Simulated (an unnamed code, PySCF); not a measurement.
Gas-phase reaction (SMILES): c1cnccn1 [pyrazine] + 9 [H][H] (H2) -> 4 C (CH4) + 2 N (NH3); energy of full hydrogenation.

Each molecule is optimised on its own at B3LYP-D3(BJ)/def2-TZVP (unnamed code). Cores are frozen in the correlated levels unless marked. No spin-orbit coupling. Non-relativistic. Basis-set limits of correlation are two-point, X^-3; Hartree-Fock from the larger set. Unstable Hartree-Fock reference: c1cnccn1. Thermal terms are rigid-rotor harmonic-oscillator values from B3LYP-D3(BJ) frequencies (PySCF) at 298.15 K and 1 atm. 1 Eh = 627.5095 kcal/mol.

```
species      E, CCSD(T)/CBS(cc-pVTZ,cc-pVQZ) (unnamed code) (Eh)  E, PBE/def2-TZVPD (unnamed code) (Eh)  H - E (Eh)  G - E (Eh)
-----------  ---------------------------------------------  -------------------------------  ----------  ----------
c1cnccn1                                        -263.97358                       -264.09351     0.08183     0.05069
[H][H] (H2)                                       -1.17450                         -1.16589     0.01336    -0.00144
C (CH4)                                          -40.45816                        -40.46301     0.04840     0.02728
N (NH3)                                          -56.50369                        -56.51037     0.03799     0.01614
```

### Question
Work out ΔE and ΔH, ΔG, ΔS and the equilibrium constant at 298.15 K at the first level, then ΔH at the second.

### Answer

1. ΔE = [4×(-40.45816) + 2×(-56.50369)] - [(-263.97358) + 9×(-1.17450)] = -0.29594 Eh = -185.7 kcal/mol at CCSD(T)/CBS(cc-pVTZ,cc-pVQZ).
2. The terms H - E add up to 0.06751 Eh, so ΔH = (-0.29594 + (0.06751))×627.5095 = -143.3 kcal/mol.
3. The terms G - E add up to 0.10367 Eh, so ΔG = -120.7 kcal/mol, and ΔS = (0.06751 - (0.10367))×627509.5/298.15 = -76.1 cal/(mol K).
4. log10 K = -ΔG/(RT ln 10) = 88.5, with RT ln 10 = 1.3642 kcal/mol.
5. With ΔH and ΔS taken as constant, ΔG changes sign near ΔH/ΔS = 1880 K, a rough figure that leaves out heat capacities.
6. At PBE/def2-TZVPD the same steps give ΔE = -179.6 and ΔH = -137.3 kcal/mol, a shift of +6.0 from the first level.
7. Tabulated enthalpies of formation (c1cnccn1 46.9 kcal/mol, CRC Handbook; [H][H] (H2) 0.0 kcal/mol, zero by definition; C (CH4) -17.8 kcal/mol, ATcT 1.112; N (NH3) -10.9 kcal/mol, ATcT 1.112) give ΔH = -139.9, so the errors are -3.4 and +2.6 kcal/mol; the tables hold anharmonic motion, scalar relativity, which both levels lack, and core correlation, which the frozen-core level lacks. G2/97 and CRC values are older and not checked against later work.
